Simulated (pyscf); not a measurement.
Two of the elementary routes open to HO–SiH•–Cl + HF in the gas phase (doublet surface); a third, to HO–SiHF–Cl + H•, is left out here:
A. HO–SiH•–F + HCl (Cl–Si, F–H broken; F–Si, Cl–H formed)
B. H₂O + F–SiH•–Cl (O–Si, F–H broken; H–O, F–Si formed)

PySCF, gas phase, ωB97X-D3(BJ)/def2-SVP geometries.

**Question.** Rank the routes by free-energy barrier at 298 K, lowest first, for ωB97M-D3(BJ)/def2-TZVP energies (ideal gas, 1 atm, RRHO with modes under 100 cm⁻¹ raised to 100, one conformer, R ln 2 for chiral ones without a mode under 150 cm⁻¹).

**Answer.** B (1.05 eV), A (1.26 eV)

Route B is the fastest of these, ahead of the next by 0.22 eV. Of the two, A has the more stable products (ΔG = -0.43 eV), though its barrier is 0.22 eV higher: between these two routes, the kinetic and the thermodynamic product differ. At 1200 K B is still the fastest. A: On the reactant side the descent ends in a complex, 0.31 eV under the separated species and 1.29 eV under the saddle at ωB97X-D3(BJ)/def2-TZVP. B: On the reactant side the descent ends in a complex, 0.18 eV under the separated species and 0.85 eV under the saddle at ωB97X-D3(BJ)/def2-TZVP. Only these routes are compared; each barrier is that of the saddle found, and lower ones may exist.
